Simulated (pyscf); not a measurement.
H₃C–SnH₃ (SMILES [CH3][SnH3]) + H₂ (SMILES [H][H]) → CH₄ (SMILES C) + SnH₄ (SMILES [SnH4]), a four-centre exchange (singlet surface; C–Sn, H–H broken, C–H, H–Sn formed). Structures and frequencies: ωB97X-D3(BJ)/def2-SVP in PySCF. Energies in kcal/mol from the separated reactants.

Small-basis levels: PySCF, no dispersion term, spherical d functions. AM1 to PM7: differences of heats of formation from MOPAC, which are fitted to 298 K values and so differ in kind from electronic energies by zero-point and thermal terms. GFN2-xTB: tblite. 

```json
[
 {"level": "HF/6-31G*+LANL2DZ", "barrier": "106.1", "reaction energy": "-14.8"},
 {"level": "MP2/6-31G*+LANL2DZ", "barrier": "94.1", "reaction energy": "-7.8"},
 {"level": "SVWN5/6-31G*+LANL2DZ", "barrier": "64.3", "reaction energy": "-10.4"},
 {"level": "BP86/6-31G*+LANL2DZ", "barrier": "74.6", "reaction energy": "-10.5"},
 {"level": "PBE/6-31G*+LANL2DZ", "barrier": "73.0", "reaction energy": "-10.3"},
 {"level": "B3LYP/LANL2DZ", "barrier": "83.1", "reaction energy": "-11.1"},
 {"level": "B3LYP/6-31G*+LANL2DZ", "barrier": "82.7", "reaction energy": "-11.7"},
 {"level": "B3LYP/6-311+G**+LANL2DZ", "barrier": "79.2", "reaction energy": "-12.8"},
 {"level": "PBE/def2-SVP", "barrier": "66.7", "reaction energy": "-13.0"},
 {"level": "B3LYP/def2-SVP", "barrier": "75.2", "reaction energy": "-14.6"},
 {"level": "GFN2-xTB", "barrier": "71.1", "reaction energy": "-25.4"},
 {"level": "AM1", "barrier": "77.2", "reaction energy": "+2.3"},
 {"level": "ωB97M-D3(BJ)/def2-TZVP", "barrier": "79.0", "reaction energy": "-11.8"}
]
```

Against the last row the barrier runs from -14.7 (SVWN5/6-31G*+LANL2DZ) to +27.1 kcal/mol (HF/6-31G*+LANL2DZ). ωB97M-D3(BJ)/def2-TZVP has limits of its own. From the product side, SnH₃• + H• + CH₄ lies, by one bond made or cut, 11.5 kcal/mol under this saddle at ωB97M-D3(BJ)/def2-TZVP. The same reactants have a lower exit, to H₃C–SnH: [singlet] + H₂ + H₂ (barrier +63.9 kcal/mol at ωB97M-D3(BJ)/def2-TZVP, against +79.0 kcal/mol here). One saddle was located; it need not be the lowest between these sides. In the def2 sets elements past Kr carry core potentials, without spin-orbit coupling.
